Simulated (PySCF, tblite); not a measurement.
# C2HF3O: deprotonation

Aim: compute the deprotonation of C2HF3O (`O=CC(F)(F)F`).

Programs: tblite 0.8.0 and PySCF 2.14.0, with routines of our own; each step states its level. All values are computed. Atoms count from 0.

### Step 1. The system as given

7 atoms, charge 0, multiplicity 1; geometry from: start built from the parent or by distance geometry.

### Step 2. Geometry optimisation with GFN2-xTB

Job settings and geometry (Å):

```
{"job": {"kind": "relax", "xc": "GFN2-xTB", "basis": "xTB"}, "charge": 0, "multiplicity": 1}
O      1.402300    -1.019200    -0.604200
C      0.849300     0.029600    -0.207700
C     -0.588800    -0.013000     0.142500
F     -0.677800     0.339300     1.472300
F     -1.191100    -1.221800    -0.141400
F     -1.250900     0.967700    -0.640700
H      1.463700     0.927200    -0.075000
```

The run is started by

```sh
OMP_NUM_THREADS=1 python redox_run.py task.json out
```

The driver reads the jobs from task.json and runs them one after another.

The program printed:

```text
step      E/eV     max force
  0    -625.70802    5.546
  1    -625.86204    7.506
  2    -626.11775    1.231
  3    -626.15619    0.690
  4    -626.19174    0.397
  5    -626.19533    0.274
  6    -626.19978    0.163
  7    -626.20107    0.153
  8    -626.20264    0.119
  9    -626.20361    0.092
 10    -626.20453    0.081
 11    -626.20528    0.091
 12    -626.20607    0.084
 13    -626.20661    0.049
 14    -626.20682    0.030
 15    -626.20687    0.018
 16    -626.20689    0.017
 17    -626.20691    0.012
 18    -626.20692    0.009
```

The steps of the relaxation:

```tsv
step	energy from step 0 (eV)	largest force (eV/Å)
0	0.0000	5.5461
1	-0.1540	7.5058
2	-0.4097	1.2313
3	-0.4482	0.6897
4	-0.4837	0.3965
5	-0.4873	0.2742
6	-0.4918	0.1628
7	-0.4930	0.1532
8	-0.4946	0.1188
9	-0.4956	0.0922
10	-0.4965	0.0805
11	-0.4973	0.0908
12	-0.4980	0.0835
13	-0.4986	0.0491
14	-0.4988	0.0301
15	-0.4988	0.0181
16	-0.4989	0.0170
17	-0.4989	0.0118
18	-0.4989	0.0095
```

Distances of close pairs at the start and the end, largest changes first:

```tsv
bond	before (Å)	after (Å)	change (Å)
C2–F5	1.419	1.341	-0.078
C1–C2	1.481	1.551	+0.070
O0–C1	1.250	1.186	-0.064
C2–F4	1.380	1.328	-0.052
C2–F3	1.379	1.341	-0.038
C1–H6	1.096	1.103	+0.007
```

The next job starts from the end point, and lists it.

### Step 3. Harmonic vibrations with GFN2-xTB

Job settings and geometry (Å):

```
{"job": {"kind": "ir", "xc": "GFN2-xTB", "basis": "xTB"}, "charge": 0, "multiplicity": 1}
O      1.468237    -1.010487    -0.635469
C      0.914529    -0.041329    -0.234709
C     -0.592216     0.000850     0.131347
F     -0.744061     0.324371     1.423511
F     -1.218444    -1.150761    -0.078640
F     -1.213084     0.947045    -0.587137
H      1.391707     0.940120    -0.073058
```

The program printed:

```text
mode    cm-1     km/mol
  1      50.3     16.06
  2     205.5      6.11
  3     273.1      1.50
  4     403.4     13.49
  5     459.7     10.21
  6     474.2     32.80
  7     641.0     44.27
  8     784.8     36.72
  9     889.2     13.54
 10    1071.5    298.02
 11    1092.0    212.35
 12    1156.8    137.99
 13    1307.7     29.75
 14    1836.2    164.94
 15    2830.5     35.60
ZPE 80.603  H(298)-E 98.423  G(298)-E 2.732 kJ/mol  S 320.95 J/(mol K)
```

The strongest bands and the atoms that carry them (share of the mass-weighted mode):

```tsv
cm⁻¹	km/mol	atoms
474	32.8	F4 30 %, F3 20 %, F5 19 %, C1 13 %
641	44.3	F5 25 %, F3 24 %, C1 18 %, C2 13 %
785	36.7	C1 43 %, F4 32 %
1072	298.0	C2 69 %, F3 11 %, F5 11 %
1092	212.3	C2 71 %, F5 11 %, F3 10 %
1157	138.0	C2 72 %, F4 17 %
1836	164.9	C1 57 %, O0 42 %
2830	35.6	H6 93 %
```

### Step 4. Geometry optimisation at PBE0-D3(BJ)/ma-def2-SVP

The job, as its differences from that of step 3:

```diff
@@ -1,2 +1,2 @@
-{"job": {"kind": "ir", "xc": "GFN2-xTB", "basis": "xTB"}, "charge": 0, "multiplicity": 1}
+{"job": {"xc": "PBE0", "basis": "ma-def2-SVP", "d3": "d3bj", "grid": 1, "kind": "geom"}, "charge": 0, "multiplicity": 1}
 O      1.468237    -1.010487    -0.635469
```

The program printed:

```text
step   0  E = -450.77955772  max force = 0.013942
step   1  E = -450.77516228  max force = 0.027007
step   2  E = -450.77722731  max force = 0.017942
step   3  E = -450.77970087  max force = 0.006568
step   4  E = -450.78020564  max force = 0.005306
step   5  E = -450.78034404  max force = 0.000810
step   6  E = -450.78034751  max force = 0.000302
optimisation converged
```

Wall time 24 s (1 thread of Arm Neoverse V1, shared host); peak memory 0.43 GiB.

Step by step: (the energy doesn't fall at every step)

```tsv
step	energy from step 0 (eV)	largest force component (eV/Å)
0	0.0000	0.7169
1	0.1196	1.3888
2	0.0634	0.9226
3	-0.0039	0.3377
4	-0.0176	0.2728
5	-0.0214	0.0417
6	-0.0215	0.0155
```

Close pairs (by a distance rule), those that changed most:

```tsv
bond	before (Å)	after (Å)	change (Å)
C1–H6	1.103	1.116	+0.013
C2–F4	1.328	1.318	-0.010
C1–C2	1.551	1.542	-0.009
O0–C1	1.186	1.192	+0.006
C2–F5	1.341	1.336	-0.004
C2–F3	1.341	1.336	-0.004
```

The next job starts from the end point, and lists it.

```tsv
at the end point	value
point group (found at 0.08 Å tolerance)	Cs
rotational constants (GHz, main isotopes)	5.505, 2.991, 2.938
dipole moment (D)	1.78
```

### Step 5. Harmonic vibrations (C2HF3O): PBE0-D3(BJ)/ma-def2-SVP

Job settings and geometry (Å):

```
{"job": {"xc": "PBE0", "basis": "ma-def2-SVP", "d3": "d3bj", "grid": 2, "kind": "hessian"}, "charge": 0, "multiplicity": 1}
O      0.011722    -0.495260    -1.809793
C      0.111577     0.254463    -0.888968
C     -0.078358    -0.193180     0.574264
F      1.035403     0.077042     1.261823
F     -0.345233    -1.479572     0.678620
F     -1.078223     0.505598     1.119890
H      0.349317     1.340362    -0.992164
```

The program printed:

```text
coarse grid: 7136 points
cycle   1  E = -450.5027980209  dE =  1.091e+00  |g| = 1.052e+00  |ddm| = 3.077e+00
cycle   2  E = -449.8659299599  dE =  6.369e-01  |g| = 2.134e+00  |ddm| = 3.112e+00
cycle   3  E = -450.7040828089  dE = -8.382e-01  |g| = 2.347e-01  |ddm| = 2.325e+00
cycle   4  E = -450.7123484151  dE = -8.266e-03  |g| = 1.077e-01  |ddm| = 2.877e-01
cycle   5  E = -450.7143619737  dE = -2.014e-03  |g| = 1.198e-02  |ddm| = 1.047e-01
cycle   6  E = -450.7143855450  dE = -2.357e-05  |g| = 4.182e-03  |ddm| = 1.152e-02
cycle   7  E = -450.7143888110  dE = -3.266e-06  |g| = 1.275e-03  |ddm| = 4.686e-03
final grid: 73808 points
cycle   8  E = -450.7803076839  dE = -7.755e-06  |g| = 1.105e-02  |ddm| = 2.426e-02
cycle   9  E = -450.7802369245  dE =  7.076e-05  |g| = 2.229e-02  |ddm| = 2.707e-02
cycle  10  E = -450.7803299492  dE = -9.302e-05  |g| = 1.396e-03  |ddm| = 1.976e-02
cycle  11  E = -450.7803302841  dE = -3.349e-07  |g| = 1.251e-04  |ddm| = 1.210e-03
cycle  12  E = -450.7803302863  dE = -2.205e-09  |g| = 5.013e-05  |ddm| = 1.526e-04
cycle  13  E = -450.7803302867  dE = -3.963e-10  |g| = 1.942e-05  |ddm| = 5.527e-05
cycle  14  E = -450.7803302868  dE = -5.980e-11  |g| = 4.030e-06  |ddm| = 1.850e-05
converged SCF energy = -450.7803302868

mode    cm-1
  1      81.7
  2     254.1
  3     317.2
  4     437.4
  5     536.8
  6     540.7
  7     718.7
  8     862.2
  9     986.1
 10    1208.7
 11    1226.9
 12    1337.7
 13    1402.6
 14    1921.5
 15    2995.4
ZPE 88.690  H(298)-E 105.365  G(298)-E 11.857 kJ/mol  S 313.63 J/(mol K)
```

Run time: 97 s. Hardware: 1 thread of Arm Neoverse V1, shared host; peak memory 1.6 GiB.

Zero-point energy 88.69 kJ/mol (xTB gave 80.60).

### Step 6. Single point (C₂HF₃O): wB97X-D3(BJ)/ma-def2-TZVP

Geometry: PBE0-D3(BJ)/ma-def2-SVP.

The job, as its differences from that of step 5:

```diff
@@ -1,2 +1,2 @@
-{"job": {"xc": "PBE0", "basis": "ma-def2-SVP", "d3": "d3bj", "grid": 2, "kind": "hessian"}, "charge": 0, "multiplicity": 1}
+{"job": {"kind": "sp", "xc": "wB97X", "basis": "ma-def2-TZVP", "d3": "d3bj", "grid": 2}, "charge": 0, "multiplicity": 1}
 O      0.011722    -0.495260    -1.809793
```

The program printed:

```text
coarse grid: 7136 points
cycle   1  E = -451.5015143409  dE =  1.242e+00  |g| = 1.260e+00  |ddm| = 2.019e+00
cycle   2  E = -451.2844272666  dE =  2.171e-01  |g| = 1.791e+00  |ddm| = 1.475e+00
cycle   3  E = -451.7937302906  dE = -5.093e-01  |g| = 1.351e-01  |ddm| = 8.275e-01
cycle   4  E = -451.7960245048  dE = -2.294e-03  |g| = 7.933e-02  |ddm| = 1.015e-01
cycle   5  E = -451.7970351375  dE = -1.011e-03  |g| = 1.169e-02  |ddm| = 4.448e-02
cycle   6  E = -451.7970712501  dE = -3.611e-05  |g| = 4.076e-03  |ddm| = 1.236e-02
cycle   7  E = -451.7970771351  dE = -5.885e-06  |g| = 1.301e-03  |ddm| = 6.472e-03
final grid: 73808 points
cycle   8  E = -451.8059832553  dE = -6.695e-05  |g| = 8.090e-03  |ddm| = 3.482e-02
cycle   9  E = -451.8059811036  dE =  2.152e-06  |g| = 8.688e-03  |ddm| = 6.548e-03
cycle  10  E = -451.8059916011  dE = -1.050e-05  |g| = 8.630e-04  |ddm| = 3.972e-03
cycle  11  E = -451.8059917038  dE = -1.027e-07  |g| = 4.049e-04  |ddm| = 4.867e-04
cycle  12  E = -451.8059917281  dE = -2.426e-08  |g| = 5.508e-05  |ddm| = 2.662e-04
cycle  13  E = -451.8059917288  dE = -7.514e-10  |g| = 1.737e-05  |ddm| = 6.768e-05
converged SCF energy = -451.8059917288
```

Wall time 8.8 s (1 thread of Arm Neoverse V1, shared host); peak memory 0.68 GiB.

### Step 7. Relaxing the molecule with GFN2-xTB

This step treats C2F3O−, `O=[C-]C(F)(F)F`.

Job settings and geometry (Å):

```
{"job": {"kind": "relax", "xc": "GFN2-xTB", "basis": "xTB"}, "charge": -1, "multiplicity": 1}
O      0.028000    -0.501400    -1.815100
C      0.100800     0.263100    -0.912000
C     -0.060900    -0.200800     0.577500
F      1.032900     0.091700     1.241200
F     -0.348500    -1.483400     0.690000
F     -1.089200     0.503900     1.111100
```

The program printed:

```text
step      E/eV     max force
  0    -616.85214    7.231
  1    -617.10535    4.815
  2    -617.39535    2.114
  3    -617.46885    1.429
  4    -617.49404    0.581
  5    -617.50874    0.297
  6    -617.51248    0.300
  7    -617.51971    0.165
  8    -617.52138    0.126
  9    -617.52211    0.094
 10    -617.52253    0.060
 11    -617.52285    0.049
 12    -617.52301    0.042
 13    -617.52310    0.036
 14    -617.52319    0.029
 15    -617.52334    0.041
 16    -617.52355    0.049
 17    -617.52377    0.045
 18    -617.52392    0.029
 19    -617.52399    0.021
 20    -617.52401    0.015
 21    -617.52402    0.006
```

Relaxation path:

```tsv
step	energy from step 0 (eV)	largest force (eV/Å)
0	0.0000	7.2308
1	-0.2532	4.8146
2	-0.5432	2.1143
3	-0.6167	1.4295
4	-0.6419	0.5813
5	-0.6566	0.2969
6	-0.6603	0.2999
7	-0.6676	0.1648
8	-0.6692	0.1263
9	-0.6700	0.0937
10	-0.6704	0.0604
11	-0.6707	0.0493
12	-0.6709	0.0418
13	-0.6710	0.0361
14	-0.6711	0.0292
15	-0.6712	0.0413
16	-0.6714	0.0493
17	-0.6716	0.0455
18	-0.6718	0.0287
19	-0.6719	0.0214
20	-0.6719	0.0146
21	-0.6719	0.0060
```

Close pairs (by a distance rule), those that changed most:

```tsv
bond	before (Å)	after (Å)	change (Å)
C1–C2	1.568	1.666	+0.098
C2–F4	1.319	1.388	+0.068
C2–F3	1.312	1.369	+0.056
O0–C1	1.185	1.234	+0.048
C2–F5	1.356	1.369	+0.013
```

The end geometry stands in the next job.

### Step 8. Infrared spectrum with GFN2-xTB

Job settings and geometry (Å):

```
{"job": {"kind": "ir", "xc": "GFN2-xTB", "basis": "xTB"}, "charge": -1, "multiplicity": 1}
O      0.027990    -0.513875    -1.864707
C      0.133922     0.378710    -1.019765
C     -0.079723    -0.204517     0.526491
F      1.028626     0.065369     1.282727
F     -0.358209    -1.531940     0.820008
F     -1.089472     0.479325     1.147932
```

The program printed:

```text
mode    cm-1     km/mol
  1      56.8      0.04
  2     126.0      1.81
  3     250.7      7.90
  4     274.5     45.20
  5     432.9      3.17
  6     436.8      7.68
  7     586.4      7.05
  8     639.7     84.48
  9     868.3    332.47
 10     963.1    341.42
 11    1053.1    136.27
 12    1625.1    277.17
ZPE 43.744  H(298)-E 62.697  G(298)-E -35.493 kJ/mol  S 329.33 J/(mol K)
```

Which atoms move in the most intense modes:

```tsv
cm⁻¹	km/mol	atoms
251	7.9	C1 47 %, F3 24 %, F5 23 %
274	45.2	C1 46 %, O0 24 %, F5 13 %, F3 12 %
437	7.7	F4 37 %, F5 29 %, F3 27 %
640	84.5	C1 41 %, O0 25 %, F5 12 %, F3 11 %
868	332.5	C2 75 %, F4 20 %
963	341.4	C2 72 %, F3 14 %, F5 14 %
1053	136.3	C2 70 %, F5 14 %, F3 14 %
1625	277.2	C1 57 %, O0 42 %
```

### Step 9. Geometry optimisation at PBE0-D3(BJ)/ma-def2-SVP

This step treats C2F3O−, `O=[C-]C(F)(F)F`.

The job, as its differences from that of step 8:

```diff
@@ -1,2 +1,2 @@
-{"job": {"kind": "ir", "xc": "GFN2-xTB", "basis": "xTB"}, "charge": -1, "multiplicity": 1}
+{"job": {"xc": "PBE0", "basis": "ma-def2-SVP", "d3": "d3bj", "grid": 1, "kind": "geom"}, "charge": -1, "multiplicity": 1}
 O      0.027990    -0.513875    -1.864707
```

The program printed:

```text
step   0  E = -450.17650671  max force = 0.019099
step   1  E = -450.17771051  max force = 0.008477
step   2  E = -450.17859820  max force = 0.004790
step   3  E = -450.17879556  max force = 0.003957
step   4  E = -450.17883342  max force = 0.001370
step   5  E = -450.17884683  max force = 0.000843
step   6  E = -450.17885190  max force = 0.001206
step   7  E = -450.17885510  max force = 0.001425
step   8  E = -450.17885544  max force = 0.000845
step   9  E = -450.17885717  max force = 0.000379
optimisation converged
```

It took 28 s on 1 thread of Arm Neoverse V1, shared host.

Step by step:

```tsv
step	energy from step 0 (eV)	largest force component (eV/Å)
0	0.0000	0.9821
1	-0.0328	0.4359
2	-0.0569	0.2463
3	-0.0623	0.2035
4	-0.0633	0.0704
5	-0.0637	0.0433
6	-0.0638	0.0620
7	-0.0639	0.0733
8	-0.0639	0.0435
9	-0.0640	0.0195
```

Close pairs (by a distance rule), those that changed most:

```tsv
bond	before (Å)	after (Å)	change (Å)
C1–C2	1.666	1.604	-0.062
C2–F4	1.388	1.359	-0.029
C2–F5	1.369	1.355	-0.013
C2–F3	1.369	1.356	-0.013
O0–C1	1.234	1.228	-0.005
```

The end geometry stands in the next job.

```tsv
at the end point	value
point group (found at 0.08 Å tolerance)	Cs
rotational constants (GHz, main isotopes)	5.537, 2.979, 2.940
```

### Step 10. Harmonic vibrations (C₂F₃O−): PBE0-D3(BJ)/ma-def2-SVP

Job settings and geometry (Å):

```
{"job": {"xc": "PBE0", "basis": "ma-def2-SVP", "d3": "d3bj", "grid": 2, "kind": "hessian"}, "charge": -1, "multiplicity": 1}
O      0.086881    -0.460526    -1.796355
C      0.104085     0.419604    -0.939965
C     -0.088437    -0.198456     0.527822
F      0.993128     0.072840     1.299525
F     -0.287490    -1.537125     0.649239
F     -1.145106     0.377054     1.151435
```

The program printed:

```text
coarse grid: 6520 points
cycle   1  E = -449.9037457744  dE =  8.000e-01  |g| = 1.028e+00  |ddm| = 3.104e+00
cycle   2  E = -449.2972533882  dE =  6.065e-01  |g| = 2.048e+00  |ddm| = 3.374e+00
cycle   3  E = -450.0949923309  dE = -7.977e-01  |g| = 2.799e-01  |ddm| = 2.250e+00
cycle   4  E = -450.1091744268  dE = -1.418e-02  |g| = 9.897e-02  |ddm| = 4.338e-01
cycle   5  E = -450.1108765687  dE = -1.702e-03  |g| = 1.608e-02  |ddm| = 9.175e-02
cycle   6  E = -450.1109376616  dE = -6.109e-05  |g| = 5.353e-03  |ddm| = 8.786e-02
cycle   7  E = -450.1109439908  dE = -6.329e-06  |g| = 1.297e-03  |ddm| = 8.275e-03
final grid: 68440 points
cycle   8  E = -450.1787676516  dE = -8.316e-06  |g| = 1.100e-02  |ddm| = 2.496e-02
cycle   9  E = -450.1787000862  dE =  6.757e-05  |g| = 2.174e-02  |ddm| = 2.922e-02
cycle  10  E = -450.1787894571  dE = -8.937e-05  |g| = 1.710e-03  |ddm| = 1.987e-02
cycle  11  E = -450.1787899652  dE = -5.082e-07  |g| = 1.575e-04  |ddm| = 1.813e-03
cycle  12  E = -450.1787899692  dE = -3.981e-09  |g| = 5.676e-05  |ddm| = 3.507e-04
cycle  13  E = -450.1787899698  dE = -5.871e-10  |g| = 1.968e-05  |ddm| = 9.875e-05
cycle  14  E = -450.1787899699  dE = -7.890e-11  |g| = 5.611e-06  |ddm| = 3.999e-05
converged SCF energy = -450.1787899699

mode    cm-1
  1      73.9
  2     232.9
  3     365.9
  4     376.6
  5     519.8
  6     527.9
  7     704.9
  8     735.6
  9    1105.4
 10    1117.6
 11    1171.3
 12    1680.7
ZPE 51.515  H(298)-E 68.431  G(298)-E -25.463 kJ/mol  S 314.92 J/(mol K)
```

Wall time 75 s (1 thread of Arm Neoverse V1, shared host); peak memory 1.6 GiB.

Zero-point energy 51.52 kJ/mol (xTB gave 43.74).

### Step 11. Single point (C2F3O−): wB97X-D3(BJ)/ma-def2-TZVP

Geometry: PBE0-D3(BJ)/ma-def2-SVP.

Job settings and geometry (Å):

```
{"job": {"kind": "sp", "xc": "wB97X", "basis": "ma-def2-TZVP", "d3": "d3bj", "grid": 2}, "charge": -1, "multiplicity": 1}
O      0.086881    -0.460526    -1.796355
C      0.104085     0.419604    -0.939965
C     -0.088437    -0.198456     0.527822
F      0.993128     0.072840     1.299525
F     -0.287490    -1.537125     0.649239
F     -1.145106     0.377054     1.151435
```

The program printed:

```text
coarse grid: 6520 points
cycle   1  E = -450.9248491509  dE =  8.483e-01  |g| = 1.209e+00  |ddm| = 2.122e+00
cycle   2  E = -450.7473920473  dE =  1.775e-01  |g| = 1.663e+00  |ddm| = 1.634e+00
cycle   3  E = -451.1889547295  dE = -4.416e-01  |g| = 1.426e-01  |ddm| = 8.799e-01
cycle   4  E = -451.1920639836  dE = -3.109e-03  |g| = 7.501e-02  |ddm| = 1.839e-01
cycle   5  E = -451.1931360897  dE = -1.072e-03  |g| = 1.250e-02  |ddm| = 1.163e-01
cycle   6  E = -451.1932279159  dE = -9.183e-05  |g| = 5.705e-03  |ddm| = 8.647e-02
cycle   7  E = -451.1932496235  dE = -2.171e-05  |g| = 1.855e-03  |ddm| = 3.464e-02
cycle   8  E = -451.1932544391  dE = -4.816e-06  |g| = 6.749e-04  |ddm| = 2.173e-02
final grid: 68440 points
cycle   9  E = -451.2033340651  dE = -6.938e-05  |g| = 7.298e-03  |ddm| = 3.374e-02
cycle  10  E = -451.2033329577  dE =  1.107e-06  |g| = 7.525e-03  |ddm| = 7.260e-03
cycle  11  E = -451.2033408149  dE = -7.857e-06  |g| = 9.482e-04  |ddm| = 4.040e-03
cycle  12  E = -451.2033409536  dE = -1.387e-07  |g| = 3.984e-04  |ddm| = 1.291e-03
cycle  13  E = -451.2033409852  dE = -3.166e-08  |g| = 9.272e-05  |ddm| = 9.880e-04
cycle  14  E = -451.2033409892  dE = -3.936e-09  |g| = 2.922e-05  |ddm| = 5.353e-04
converged SCF energy = -451.2033409892
```

Wall time 8 s (1 thread of Arm Neoverse V1, shared host); peak memory 0.64 GiB.

### Step 12. Deprotonation: wB97X-D3(BJ)/ma-def2-TZVP

This step combines the energies above: geometries from PBE0-D3(BJ)/ma-def2-SVP, zero-point and thermal terms from PBE0-D3(BJ)/ma-def2-SVP.

Job settings and geometry (Å):

```
{"job": {"kind": "ac", "geom": {"xc": "PBE0", "basis": "ma-def2-SVP", "d3": "d3bj", "grid": 1}, "hess": 1, "level": {"xc": "wB97X", "basis": "ma-def2-TZVP", "d3": "d3bj"}}, "charge": 0, "multiplicity": 1}
O      0.011722    -0.495260    -1.809793
C      0.111577     0.254463    -0.888968
C     -0.078358    -0.193180     0.574264
F      1.035403     0.077042     1.261823
F     -0.345233    -1.479572     0.678620
F     -1.078223     0.505598     1.119890
H      0.349317     1.340362    -0.992164
```

Output (the driver's rows laid out field by field):

```text
deprotonation site by site, wB97X-D3(BJ)/ma-def2-TZVP // PBE0-D3(BJ)/ma-def2-SVP

row 1
  formula                 C2F3O
  charge                  -1
  multiplicity            1
  smiles                  O=[C-]C(F)(F)F
  kept                    yes
  pieces                  1
  point_group             Cs
  atom                    1
  element                 C
  electronic              1582.26
  enthalpy                1551.52
  free_energy             1518.65
  share_gas               1.0
```

It took 4 min on 1 thread of Arm Neoverse V1, shared host; peak memory 0.64 GiB.

Energy needed to remove a proton (kJ/mol, gas phase, 298 K for the thermal columns):

```tsv
site	product	electronic	enthalpy	free energy
C1	O=[C-]C(F)(F)F	1582.3	1551.5	1518.7
```

### Step 13. What came out

| quantity | value |
| --- | --- |
| strongest single infrared mode (GFN2-xTB) | 1072 cm⁻¹, 298 km/mol |
| zero-point energy (GFN2-xTB) | 19.3 kcal/mol |
| point group | Cs |
| rotational constants (main isotopes) | 5.50, 2.99, 2.94 GHz |
| ΔH of deprotonation, C1 (wB97X-D3(BJ)/ma-def2-TZVP) | 1551.5 kJ/mol |

**Reading.** All 15 modes are real, so the xTB geometry is a minimum. The strongest single mode, at 1072 cm⁻¹, moves mainly C2. GFN2-xTB is a fitted tight-binding method: band positions and strengths are rough. Its intensities can rank the bands wrongly. Relaxing lowered the energy by 0.021 eV in 6 steps; the close pair that moved most is C1–H6, from 1.103 to 1.116 Å (PBE0/ma-def2-SVP). The ΔH of deprotonation at C1 is 1551.5 kJ/mol at wB97X-D3(BJ)/ma-def2-TZVP; zero-point and thermal terms move it by -30.8 kJ/mol from the electronic value.
